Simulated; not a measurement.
The gradient vanishes at this geometry of PH2.

```xyz
3

P      0.0000     0.0000    -0.6801
H      1.0327     0.0000     0.3400
H     -1.0327     0.0000     0.3400
```
Charge 0, spin multiplicity 2.

**Question.** Is this stationary point a minimum or a saddle point for PBE/cc-pVDZ, unrestricted? Give the evidence from the Hessian.

**Answer.** Minimum. Harmonic wavenumbers (cm⁻¹): 1065, 2292, 2307. At this point <S²> = 0.75.
